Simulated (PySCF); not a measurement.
# SO (triplet): the SCF solver's settings

The same problem is solved with other solver options, one edit a run.

Computed with PySCF 2.14.0. Level: each script names its method and basis.

4 further runs of the same task are left out: 4 that didn't finish.

## 1. The starting structure

SO (triplet): 2 atoms, charge 0, spin multiplicity 3.

Bond lengths: S1–O2 1.823 Å.

## 2. The run that the others are compared with

Input file input.py:

```python
from pyscf import gto, scf, mp

mol = gto.M(
    atom='S 0 0 0; O 0 0 1.823',
    basis='ano-rcc-vdzp',
    charge=0,
    spin=2,
    symmetry=True,
    verbose=4,
)
mf = scf.UHF(mol)
mf = mf.sfx2c1e()
mf = mf.newton()
mf.kernel()
mp.MP2(mf, frozen=6).kernel()
mf.dip_moment()
print('orbital energies (hartree):', [e[max(0, n-3):n+3].round(4) for e, n in zip(mf.mo_energy, mol.nelec)])
```

Launch:

```bash
$ python input.py
```

The log of this run is left out.

It gives: E(SCF) = -473.448876 Eh, 5 macro-iterations, E(MP2) − E(SCF) = -0.30457 Eh, ⟨S²⟩ = 2.126, μ = 0.99 D (of the SCF density).

The bond length is a typed value, not an optimised one. The triplet is typed in the script; nothing here shows that it is the ground state.

## 3. DIIS space 2

Variant 1 changes DIIS space: default → 2.

Changes to input.py since step 2:

```diff
@@ -12,2 +12,3 @@
 mf = mf.sfx2c1e()
+mf.diis_space = 2
 mf = mf.newton()
```

Launch:

```bash
$ python input.py
```

Output, cut to the lines that bear on the results:

```text
[lines on the frontier levels of each cycle are left out]
PySCF version 2.14.0

[INPUT] verbose = 4
[INPUT] num. atoms = 2
[INPUT] num. electrons = 24
[INPUT] charge = 0
[INPUT] spin (= nelec alpha-beta = 2S) = 2
[INPUT] symmetry True subgroup None
[INPUT] Mole.unit = angstrom
[INPUT] Symbol           X                Y                Z      unit          X                Y                Z       unit  Magmom
[INPUT]  1 S      0.000000000000   0.000000000000   0.000000000000 AA    0.000000000000   0.000000000000   0.000000000000 Bohr   0.0
[INPUT]  2 O      0.000000000000   0.000000000000   1.823000000000 AA    0.000000000000   0.000000000000   3.444970725082 Bohr   0.0

nuclear repulsion = 37.155613273593
point group symmetry = Coov
symmetry origin: [0.         0.         1.14832358]
symmetry axis x: [1. 0. 0.]
symmetry axis y: [0. 1. 0.]
symmetry axis z: [0. 0. 1.]
num. orbitals of irrep A1 = 14
num. orbitals of irrep E1x = 7
num. orbitals of irrep E1y = 7
num. orbitals of irrep E2x = 2
num. orbitals of irrep E2y = 2
number of shells = 6
number of NR pGTOs = 139
number of NR cGTOs = 32
basis = ano-rcc-vdzp
ecp = {}
Freeze 0 electrons in irreps []
    24 free electrons in irreps A1 E1x E1y E2x E2y

******** <class 'pyscf.soscf.newton_ah.SecondOrdersfX2C1eSymAdaptedUHF'> ********
method = SecondOrdersfX2C1eSymAdaptedUHF
initial guess = minao
damping factor = 0
level_shift factor = 0
DIIS = <class 'pyscf.scf.diis.CDIIS'>
diis_start_cycle = 1
diis_space = 2
diis_damp = 0
SCF conv_tol = 1e-09
SCF conv_tol_grad = None
SCF max_cycles = 50
direct_scf = True
direct_scf_tol = 1e-13
number electrons alpha = 13  beta = 11

******** <class 'pyscf.x2c.sfx2c1e.SpinFreeX2CHelper'> ********
approx = 1e
xuncontract = 1
******** <class 'pyscf.x2c.sfx2c1e.sfX2C1eSymAdaptedUHF'> Newton solver flags ********
SCF tol = 1e-09
conv_tol_grad = None
max. SCF cycles = 50
direct_scf = True
direct_scf_tol = 1e-13
max_cycle_inner = 12
max_stepsize = 0.05
ah_start_tol = 1e+09
ah_level_shift = 0
ah_conv_tol = 1e-12
ah_lindep = 1e-14
ah_start_cycle = 1
ah_max_cycle = 40
ah_grad_trust_region = 2.5
kf_interval = 4
kf_trust_region = 5
canonicalization = True
Set conv_tol_grad to 3.16228e-05

Initial guess E= -473.321419650099  |g|= 0.426717
macro= 0  E= -473.439788944211  delta_E= -0.118369  |g|= 0.0840978  4 KF 20 JK
macro= 1  E= -473.446621503422  delta_E= -0.00683256  |g|= 0.0501238  2 KF 8 JK
macro= 2  E= -473.448873663021  delta_E= -0.00225216  |g|= 0.00107206  4 KF 15 JK
macro= 3  E= -473.448875882851  delta_E= -2.21983e-06  |g|= 0.000107694  2 KF 12 JK
macro= 4  E= -473.448875882851  delta_E= 1.7053e-13  |g|= 5.35143e-06  1 KF 2 JK
Canonicalize SCF orbitals
macro X = 5  E=-473.448875882851  |g|= 5.35143e-06  total 14 KF 63 JK
converged SCF energy = -473.448875882851  <S^2> = 2.1262255  2S+1 = 3.0830021

******** <class 'pyscf.mp.ump2.UMP2'> ********
nocc = (np.int64(7), np.int64(5)), nmo = (26, 26)
frozen orbitals 6
E(UMP2) = -473.753448238761  E_corr = -0.304572355909802
E(SCS-UMP2) = -473.73056131896  E_corr = -0.281685436108489
E_corr(same-spin) = -0.0966939126730086
E_corr(oppo-spin) = -0.207878443236794
Dipole moment(X, Y, Z, Debye): -0.00000, -0.00000, -0.98882
orbital energies (hartree): [array([-0.6613, -0.4432, -0.4432,  0.0476,  0.3452,  0.3452]), array([-0.5509, -0.3996, -0.3996, -0.0036, -0.0036,  0.0769])]
```

Wall time 2 s (1 thread, shared host).

This run: E(SCF) = -473.448876 Eh (no change), 5 macro-iterations, E(MP2) − E(SCF) = -0.30457 Eh, ⟨S²⟩ = 2.126, μ = 0.99 D (of the SCF density).

## 4. DIIS space 12

Variant 2 changes DIIS space: default → 12.

Changes to input.py since step 2:

```diff
@@ -12,2 +12,3 @@
 mf = mf.sfx2c1e()
+mf.diis_space = 12
 mf = mf.newton()
```

Launch:

```bash
$ python input.py
```

Output:

```text
[lines on the frontier levels of each cycle are left out]
PySCF version 2.14.0

[INPUT] verbose = 4
[INPUT] num. atoms = 2
[INPUT] num. electrons = 24
[INPUT] charge = 0
[INPUT] spin (= nelec alpha-beta = 2S) = 2
[INPUT] symmetry True subgroup None
[INPUT] Mole.unit = angstrom
[INPUT] Symbol           X                Y                Z      unit          X                Y                Z       unit  Magmom
[INPUT]  1 S      0.000000000000   0.000000000000   0.000000000000 AA    0.000000000000   0.000000000000   0.000000000000 Bohr   0.0
[INPUT]  2 O      0.000000000000   0.000000000000   1.823000000000 AA    0.000000000000   0.000000000000   3.444970725082 Bohr   0.0

nuclear repulsion = 37.155613273593
point group symmetry = Coov
symmetry origin: [0.         0.         1.14832358]
symmetry axis x: [1. 0. 0.]
symmetry axis y: [0. 1. 0.]
symmetry axis z: [0. 0. 1.]
num. orbitals of irrep A1 = 14
num. orbitals of irrep E1x = 7
num. orbitals of irrep E1y = 7
num. orbitals of irrep E2x = 2
num. orbitals of irrep E2y = 2
number of shells = 6
number of NR pGTOs = 139
number of NR cGTOs = 32
basis = ano-rcc-vdzp
ecp = {}
Freeze 0 electrons in irreps []
    24 free electrons in irreps A1 E1x E1y E2x E2y

******** <class 'pyscf.soscf.newton_ah.SecondOrdersfX2C1eSymAdaptedUHF'> ********
method = SecondOrdersfX2C1eSymAdaptedUHF
initial guess = minao
damping factor = 0
level_shift factor = 0
DIIS = <class 'pyscf.scf.diis.CDIIS'>
diis_start_cycle = 1
diis_space = 12
diis_damp = 0
SCF conv_tol = 1e-09
SCF conv_tol_grad = None
SCF max_cycles = 50
direct_scf = True
direct_scf_tol = 1e-13
number electrons alpha = 13  beta = 11

******** <class 'pyscf.x2c.sfx2c1e.SpinFreeX2CHelper'> ********
approx = 1e
xuncontract = 1
******** <class 'pyscf.x2c.sfx2c1e.sfX2C1eSymAdaptedUHF'> Newton solver flags ********
SCF tol = 1e-09
conv_tol_grad = None
max. SCF cycles = 50
direct_scf = True
direct_scf_tol = 1e-13
max_cycle_inner = 12
max_stepsize = 0.05
ah_start_tol = 1e+09
ah_level_shift = 0
ah_conv_tol = 1e-12
ah_lindep = 1e-14
ah_start_cycle = 1
ah_max_cycle = 40
ah_grad_trust_region = 2.5
kf_interval = 4
kf_trust_region = 5
canonicalization = True
Set conv_tol_grad to 3.16228e-05

Initial guess E= -473.321419650099  |g|= 0.426717
macro= 0  E= -473.439788944211  delta_E= -0.118369  |g|= 0.0840978  4 KF 20 JK
macro= 1  E= -473.446621503422  delta_E= -0.00683256  |g|= 0.0501238  2 KF 8 JK
macro= 2  E= -473.448873663021  delta_E= -0.00225216  |g|= 0.00107206  4 KF 15 JK
macro= 3  E= -473.448875882851  delta_E= -2.21983e-06  |g|= 0.000107694  2 KF 12 JK
macro= 4  E= -473.448875882851  delta_E= 1.7053e-13  |g|= 5.35143e-06  1 KF 2 JK
Canonicalize SCF orbitals
macro X = 5  E=-473.448875882851  |g|= 5.35143e-06  total 14 KF 63 JK
converged SCF energy = -473.448875882851  <S^2> = 2.1262255  2S+1 = 3.0830021

******** <class 'pyscf.mp.ump2.UMP2'> ********
nocc = (np.int64(7), np.int64(5)), nmo = (26, 26)
frozen orbitals 6
E(UMP2) = -473.753448238761  E_corr = -0.304572355909802
E(SCS-UMP2) = -473.73056131896  E_corr = -0.281685436108489
E_corr(same-spin) = -0.0966939126730086
E_corr(oppo-spin) = -0.207878443236794
Dipole moment(X, Y, Z, Debye): -0.00000, -0.00000, -0.98882
orbital energies (hartree): [array([-0.6613, -0.4432, -0.4432,  0.0476,  0.3452,  0.3452]), array([-0.5509, -0.3996, -0.3996, -0.0036, -0.0036,  0.0769])]
```

Run time: 1.9 s. Hardware: 1 thread, shared host.

Result: E(SCF) = -473.448876 Eh (no change), 5 macro-iterations, E(MP2) − E(SCF) = -0.30457 Eh, ⟨S²⟩ = 2.126, μ = 0.99 D (of the SCF density).

## 5. Damping 0.8

Variant 3 changes damping: none → 0.8.

Changes to input.py since step 2:

```diff
@@ -12,2 +12,4 @@
 mf = mf.sfx2c1e()
+mf.damp = 0.8
+mf.diis_start_cycle = 8
 mf = mf.newton()
```

Launch:

```bash
$ python input.py
```

Output:

```text
[lines on the frontier levels of each cycle are left out]
PySCF version 2.14.0

[INPUT] verbose = 4
[INPUT] num. atoms = 2
[INPUT] num. electrons = 24
[INPUT] charge = 0
[INPUT] spin (= nelec alpha-beta = 2S) = 2
[INPUT] symmetry True subgroup None
[INPUT] Mole.unit = angstrom
[INPUT] Symbol           X                Y                Z      unit          X                Y                Z       unit  Magmom
[INPUT]  1 S      0.000000000000   0.000000000000   0.000000000000 AA    0.000000000000   0.000000000000   0.000000000000 Bohr   0.0
[INPUT]  2 O      0.000000000000   0.000000000000   1.823000000000 AA    0.000000000000   0.000000000000   3.444970725082 Bohr   0.0

nuclear repulsion = 37.155613273593
point group symmetry = Coov
symmetry origin: [0.         0.         1.14832358]
symmetry axis x: [1. 0. 0.]
symmetry axis y: [0. 1. 0.]
symmetry axis z: [0. 0. 1.]
num. orbitals of irrep A1 = 14
num. orbitals of irrep E1x = 7
num. orbitals of irrep E1y = 7
num. orbitals of irrep E2x = 2
num. orbitals of irrep E2y = 2
number of shells = 6
number of NR pGTOs = 139
number of NR cGTOs = 32
basis = ano-rcc-vdzp
ecp = {}
Freeze 0 electrons in irreps []
    24 free electrons in irreps A1 E1x E1y E2x E2y

******** <class 'pyscf.soscf.newton_ah.SecondOrdersfX2C1eSymAdaptedUHF'> ********
method = SecondOrdersfX2C1eSymAdaptedUHF
initial guess = minao
damping factor = 0.8
level_shift factor = 0
DIIS = <class 'pyscf.scf.diis.CDIIS'>
diis_start_cycle = 8
diis_space = 8
diis_damp = 0
SCF conv_tol = 1e-09
SCF conv_tol_grad = None
SCF max_cycles = 50
direct_scf = True
direct_scf_tol = 1e-13
number electrons alpha = 13  beta = 11

******** <class 'pyscf.x2c.sfx2c1e.SpinFreeX2CHelper'> ********
approx = 1e
xuncontract = 1
******** <class 'pyscf.x2c.sfx2c1e.sfX2C1eSymAdaptedUHF'> Newton solver flags ********
SCF tol = 1e-09
conv_tol_grad = None
max. SCF cycles = 50
direct_scf = True
direct_scf_tol = 1e-13
max_cycle_inner = 12
max_stepsize = 0.05
ah_start_tol = 1e+09
ah_level_shift = 0
ah_conv_tol = 1e-12
ah_lindep = 1e-14
ah_start_cycle = 1
ah_max_cycle = 40
ah_grad_trust_region = 2.5
kf_interval = 4
kf_trust_region = 5
canonicalization = True
Set conv_tol_grad to 3.16228e-05

Initial guess E= -473.321419650099  |g|= 0.426717
macro= 0  E= -473.439788944211  delta_E= -0.118369  |g|= 0.0840978  4 KF 20 JK
macro= 1  E= -473.446621503422  delta_E= -0.00683256  |g|= 0.0501238  2 KF 8 JK
macro= 2  E= -473.448873663021  delta_E= -0.00225216  |g|= 0.00107206  4 KF 15 JK
macro= 3  E= -473.448875882851  delta_E= -2.21983e-06  |g|= 0.000107694  2 KF 12 JK
macro= 4  E= -473.448875882851  delta_E= 1.7053e-13  |g|= 5.35143e-06  1 KF 2 JK
Canonicalize SCF orbitals
macro X = 5  E=-473.448875882851  |g|= 5.35143e-06  total 14 KF 63 JK
converged SCF energy = -473.448875882851  <S^2> = 2.1262255  2S+1 = 3.0830021

******** <class 'pyscf.mp.ump2.UMP2'> ********
nocc = (np.int64(7), np.int64(5)), nmo = (26, 26)
frozen orbitals 6
E(UMP2) = -473.753448238761  E_corr = -0.304572355909802
E(SCS-UMP2) = -473.73056131896  E_corr = -0.281685436108489
E_corr(same-spin) = -0.0966939126730086
E_corr(oppo-spin) = -0.207878443236794
Dipole moment(X, Y, Z, Debye): -0.00000, -0.00000, -0.98882
orbital energies (hartree): [array([-0.6613, -0.4432, -0.4432,  0.0476,  0.3452,  0.3452]), array([-0.5509, -0.3996, -0.3996, -0.0036, -0.0036,  0.0769])]
```

It took 1.9 s on 1 thread, shared host.

This run: E(SCF) = -473.448876 Eh (no change), 5 macro-iterations, E(MP2) − E(SCF) = -0.30457 Eh, ⟨S²⟩ = 2.126, μ = 0.99 D (of the SCF density).

## 6. Level shift 1 hartree

Variant 4 changes level shift: none → 1 hartree.

Changes to input.py since step 2:

```diff
@@ -12,2 +12,3 @@
 mf = mf.sfx2c1e()
+mf.level_shift = 1.0
 mf = mf.newton()
```

Launch:

```bash
$ python input.py
```

Output:

```text
[lines on the frontier levels of each cycle are left out]
PySCF version 2.14.0

[INPUT] verbose = 4
[INPUT] num. atoms = 2
[INPUT] num. electrons = 24
[INPUT] charge = 0
[INPUT] spin (= nelec alpha-beta = 2S) = 2
[INPUT] symmetry True subgroup None
[INPUT] Mole.unit = angstrom
[INPUT] Symbol           X                Y                Z      unit          X                Y                Z       unit  Magmom
[INPUT]  1 S      0.000000000000   0.000000000000   0.000000000000 AA    0.000000000000   0.000000000000   0.000000000000 Bohr   0.0
[INPUT]  2 O      0.000000000000   0.000000000000   1.823000000000 AA    0.000000000000   0.000000000000   3.444970725082 Bohr   0.0

nuclear repulsion = 37.155613273593
point group symmetry = Coov
symmetry origin: [0.         0.         1.14832358]
symmetry axis x: [1. 0. 0.]
symmetry axis y: [0. 1. 0.]
symmetry axis z: [0. 0. 1.]
num. orbitals of irrep A1 = 14
num. orbitals of irrep E1x = 7
num. orbitals of irrep E1y = 7
num. orbitals of irrep E2x = 2
num. orbitals of irrep E2y = 2
number of shells = 6
number of NR pGTOs = 139
number of NR cGTOs = 32
basis = ano-rcc-vdzp
ecp = {}
Freeze 0 electrons in irreps []
    24 free electrons in irreps A1 E1x E1y E2x E2y

******** <class 'pyscf.soscf.newton_ah.SecondOrdersfX2C1eSymAdaptedUHF'> ********
method = SecondOrdersfX2C1eSymAdaptedUHF
initial guess = minao
damping factor = 0
level_shift factor = 1.0
DIIS = <class 'pyscf.scf.diis.CDIIS'>
diis_start_cycle = 1
diis_space = 8
diis_damp = 0
SCF conv_tol = 1e-09
SCF conv_tol_grad = None
SCF max_cycles = 50
direct_scf = True
direct_scf_tol = 1e-13
number electrons alpha = 13  beta = 11

******** <class 'pyscf.x2c.sfx2c1e.SpinFreeX2CHelper'> ********
approx = 1e
xuncontract = 1
******** <class 'pyscf.x2c.sfx2c1e.sfX2C1eSymAdaptedUHF'> Newton solver flags ********
SCF tol = 1e-09
conv_tol_grad = None
max. SCF cycles = 50
direct_scf = True
direct_scf_tol = 1e-13
max_cycle_inner = 12
max_stepsize = 0.05
ah_start_tol = 1e+09
ah_level_shift = 0
ah_conv_tol = 1e-12
ah_lindep = 1e-14
ah_start_cycle = 1
ah_max_cycle = 40
ah_grad_trust_region = 2.5
kf_interval = 4
kf_trust_region = 5
canonicalization = True
Set conv_tol_grad to 3.16228e-05

Initial guess E= -473.321419650099  |g|= 0.426717
macro= 0  E= -473.439788944211  delta_E= -0.118369  |g|= 0.0840978  4 KF 20 JK
macro= 1  E= -473.446621503422  delta_E= -0.00683256  |g|= 0.0501238  2 KF 8 JK
macro= 2  E= -473.448873663021  delta_E= -0.00225216  |g|= 0.00107206  4 KF 15 JK
macro= 3  E= -473.448875882851  delta_E= -2.21983e-06  |g|= 0.000107694  2 KF 12 JK
macro= 4  E= -473.448875882851  delta_E= 1.7053e-13  |g|= 5.35143e-06  1 KF 2 JK
Canonicalize SCF orbitals
macro X = 5  E=-473.448875882851  |g|= 5.35143e-06  total 14 KF 63 JK
converged SCF energy = -473.448875882851  <S^2> = 2.1262255  2S+1 = 3.0830021

******** <class 'pyscf.mp.ump2.UMP2'> ********
nocc = (np.int64(7), np.int64(5)), nmo = (26, 26)
frozen orbitals 6
E(UMP2) = -473.753448238761  E_corr = -0.304572355909802
E(SCS-UMP2) = -473.73056131896  E_corr = -0.281685436108489
E_corr(same-spin) = -0.0966939126730086
E_corr(oppo-spin) = -0.207878443236794
Dipole moment(X, Y, Z, Debye): -0.00000, -0.00000, -0.98882
orbital energies (hartree): [array([-0.6613, -0.4432, -0.4432,  0.0476,  0.3452,  0.3452]), array([-0.5509, -0.3996, -0.3996, -0.0036, -0.0036,  0.0769])]
```

It took 1.8 s on 1 thread, shared host.

Result: E(SCF) = -473.448876 Eh (no change), 5 macro-iterations, E(MP2) − E(SCF) = -0.30457 Eh, ⟨S²⟩ = 2.126, μ = 0.99 D (of the SCF density).

## 7. Side by side

```
                  run  E(SCF) (hartree)  from base (eV)   cycles  gap, α spin (eV)  SCF dipole (D)                           after the SCF
                 base       -473.448876               0  5 macro             13.36            0.99  MP2 correlation -8.288 eV, core frozen
         DIIS space 2       -473.448876          0.0000  5 macro             13.36            0.99  MP2 correlation -8.288 eV, core frozen
        DIIS space 12       -473.448876          0.0000  5 macro             13.36            0.99  MP2 correlation -8.288 eV, core frozen
          damping 0.8       -473.448876          0.0000  5 macro             13.36            0.99  MP2 correlation -8.288 eV, core frozen
level shift 1 hartree       -473.448876          0.0000  5 macro             13.36            0.99  MP2 correlation -8.288 eV, core frozen
```

Wall time on 1 thread, shared host, start-up included: base 1.8 s; DIIS space 2 2 s; DIIS space 12 1.9 s; damping 0.8 1.9 s; level shift 1 hartree 1.8 s.

Distance from each run's final energy (log10 hartree) by cycle:

```
                  run  cycle 1  cycle 2  cycle 3  cycle 5  cycle 8  cycle 12
                 base     -2.0     -2.6     -5.7    < -11     done      done
         DIIS space 2     -2.0     -2.6     -5.7    < -11     done      done
        DIIS space 12     -2.0     -2.6     -5.7    < -11     done      done
          damping 0.8     -2.0     -2.6     -5.7    < -11     done      done
level shift 1 hartree     -2.0     -2.6     -5.7    < -11     done      done
```

No change of the SCF energy comes from DIIS space 2 or DIIS space 12 or damping 0.8 or level shift 1 hartree. The cycles with DIIS space 2 or DIIS space 12 or damping 0.8 or level shift 1 hartree repeat those of the base digit for digit, so the setting never acted.
